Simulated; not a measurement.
The same path of CH5B + FH (9 atoms, charge 0, multiplicity 1) was run twice with different band settings. Lost on the way: B1–C2, F8–H9. Made: B1–F8, C2–H9.

The calculation used an electronic-structure code, RKS B3LYP-D4/def2-SVP.

Relaxed end points:

```xyz
9
Properties=species:S:1:pos:R:3
B 0.019 0.059 0.285
C 0.047 0.237 1.850
H -0.886 -0.042 2.372
H 0.908 -0.232 2.356
H 0.158 1.327 2.017
H 1.057 0.043 -0.332
H -1.007 0.260 -0.320
F -0.211 -2.088 0.318
H -0.440 -2.180 1.215
```

```xyz
9
Properties=species:S:1:pos:R:3
B -0.054 -0.438 -0.736
C -0.024 -0.135 2.540
H -0.936 0.069 3.118
H 0.840 -0.185 3.218
H 0.134 0.677 1.815
H 1.067 0.003 -0.805
H -1.055 0.235 -0.783
F -0.196 -1.747 -0.624
H -0.132 -1.096 2.017
```

Common settings: movable images 5; climbing image yes; spring 5.0 eV/Å²; optimiser quadratic models (default); start path through a guess of the saddle point; iteration limit 60; end points relaxed.

| run | force threshold |
| --- | --- |
| 1 | 0.05 eV/Å |
| 2 | 0.2 eV/Å |

(1) What does each run give, and how far can it be trusted?

## Answers

(1) Run 1: converged after 20 iterations, highest image 0.605 eV above the first end. Neighbouring images differ by up to 1.2 eV, so the band resolves the path poorly. A vibrational analysis at the climbing image gives one clearly imaginary mode, 1163i cm⁻¹: a first-order saddle point.
Run 2: converged after 10 iterations, highest image 0.611 eV above the first end. The threshold of 0.2 eV/Å is loose, so the images may lie well off the minimum-energy path. Neighbouring images differ by up to 1.3 eV, so the band resolves the path poorly. The order of the stationary point at the top wasn't checked.
The orbitals stay closed-shell, which can raise the energy where a bond breaks towards radicals; this wasn't checked here.

Wall-clock times: B3LYP-D4/def2-SVP relaxation (2 runs, 9 atoms), 15 to 16 s each; B3LYP-D4/def2-SVP vibrational analysis, 63 s; B3LYP-D4/def2-SVP path search (2 runs, 9 atoms), 85 s to 2.6 min each. They ran on one thread of Arm Neoverse V2. Launch command: `dft run input.yaml --threads 1 --pin off --max-ram 2048MiB --backend cpu --events-out ev --progress --plain --runs-dir out`. This isn't a like-for-like benchmark. The hosts were shared, and the program was a development build.
